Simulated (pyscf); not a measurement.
Four-centre exchange: H₂S + gallane (GaH₃) → H₂S + gallane (GaH₃)

Gas phase, singlet surface, charge 0. Bonds broken: S1–H2, Ga4–H5. Bonds formed: S1–H5, H2–Ga4. Optimised with ωB97X-D3(BJ)/def2-SVP in PySCF. MP2 and CC: frozen core, UHF for open shells. ΔMP2 is the change of the MP2 total energy from the triple- to the quadruple-zeta basis.

Transition state (Å):

```xyz
7

S     -0.9472    -0.5415     0.7045
H      0.5752    -0.0991     1.1045
H     -0.3780    -1.6833     0.2912
Ga    -0.6955     0.7282    -1.1274
H     -2.2980    -1.1297    -0.0046
H     -1.2733     2.1576    -0.9589
H      0.0122     0.0471    -2.3276
```

One imaginary mode, 960i cm⁻¹; descent along it reached the two sides named, in the forms told below.

```csv
bond,change,reactant side (Å),saddle,product side
S1–H2,breaks,1.347,1.635,3.2
Ga4–H5,breaks,1.573,2.7,3.1
S1–H5,forms,3.2,1.635,1.347
H2–Ga4,forms,3.1,2.7,1.573
```

Electronic energies relative to the separated reactants (kcal/mol):

```tsv
level	barrier	reaction energy	reverse barrier
ωB97X-D3(BJ)/def2-TZVP	56.4	0.0	56.4
PBE/def2-TZVP	49.0	0.0	49.0
r²SCAN/def2-TZVP	51.8	0.0	51.8
B3LYP-D3(BJ)/def2-TZVP	54.8	0.0	54.8
PBE0-D3(BJ)/def2-TZVP	52.4	0.0	52.4
M06-2X/def2-TZVP	57.8	0.0	57.8
ωB97M-D3(BJ)/def2-TZVP	59.7	0.0	59.7
HF/def2-TZVP	75.3	0.0	75.3
MP2/def2-QZVPP	58.8	0.0	58.8
CCSD/def2-TZVPP	62.8	0.0	62.8
CCSD(T)/def2-TZVPP	60.0	0.0	60.0
CCSD(T)/def2-TZVPP + ΔMP2(QZVPP)	58.7	0.0	58.7
```

With CCSD(T)/def2-TZVPP + ΔMP2(QZVPP) energies and thermal terms (ideal gas, 1 atm, RRHO with modes under 100 cm⁻¹ raised to 100, one conformer, R ln 2 for rigid chiral ones), in kcal/mol:

```csv
T (K),ΔH‡,ΔG‡,ΔH,ΔG
298,58.3,67.9,0.0,0.0
600,58.4,77.8,0.0,0.0
900,59.0,87.3,0.0,0.0
1200,59.8,96.6,0.0,0.0
```

On the reactant side the descent ends in an adduct with a Ga–S contact, 14.5 kcal/mol under the separated species and 70.9 kcal/mol under the saddle at ωB97X-D3(BJ)/def2-TZVP. On the product side the descent ends in an adduct with a Ga–S contact, 14.5 kcal/mol under the separated species and 70.9 kcal/mol under the saddle at ωB97X-D3(BJ)/def2-TZVP. The same reactants have a lower exit, to HS–GaH₂ + H₂ (barrier +8.7 kcal/mol at ωB97M-D3(BJ), against +59.7 kcal/mol here). One saddle was located; it need not be the lowest between these sides. The CCSD(T) − MP2 part came from the unnamed code, without density fitting, on the same reference. The frozen core leaves the outer d or s,p core shells of the metals and heavy elements correlated in the MP2 and CC values, and def2-TZVPP describes them poorly, which can shift differences by a few kcal/mol. Elements up to Kr have no core potential and no relativistic terms here.
